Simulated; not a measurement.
Molecule: C$_{5}$H$_{9}$O, charge 0, multiplicity 2. It need not be the lowest isomer of its formula. SMILES: C[CH]C(=O)CC
Structure (B3LYP-D3(BJ)/def2-TZVP minimum search):
```
C
O 1 1.2318
C 1 1.4403 2 121.28
H 3 1.0850 1 118.29 2 180.00
C 3 1.4779 4 119.06 1 -180.00
H 5 1.0883 3 110.67 4 -180.00
H 5 1.0961 6 109.13 3 -122.33
H 5 1.0961 6 109.13 7 -115.33
C 1 1.5223 2 121.48 3 180.00
H 9 1.0956 1 107.94 2 -123.33
H 9 1.0956 10 105.29 1 115.10
C 9 1.5206 10 110.84 11 119.91
H 12 1.0900 9 110.95 10 62.23
H 12 1.0900 13 107.16 9 -121.25
H 12 1.0909 13 108.53 14 -117.01
```
Charge 0, spin multiplicity 2.
Markedly spin-contaminated UHF reference, which strains HF, MP2 and, less, CCSD(T): C[CH]C(=O)CC.

Quantity: enthalpy of formation at 298 K (from the atomisation energy, B3LYP-D3(BJ)/def2-TZVP harmonic zero-point and thermal terms from the program, and the atoms' enthalpies of formation in the G2/97 table; no spin-orbit terms, and no core term in the frozen-core levels), in eV. Valence correlation only, unless marked. UHF or UKS for open shells. No spin-orbit coupling. Non-relativistic. The coupled-cluster limit lacks core correlation, which all-electron functionals hold. Basis-set limits of correlation are two-point, X^-3; Hartree-Fock from the larger set. [CCSD(T)-MP2]/basis is that difference in the basis named.

```csv
level,program,enthalpy of formation at 298 K (eV)
HF/6-31G,unnamed code,17.78
```

Q: What does RI-MP2/CBS(cc-pVTZ,cc-pVQZ)+[CCSD(T)-MP2]/cc-pVTZ give?

A: -0.88 eV, so HF/6-31G differs from it by 18.66 eV.
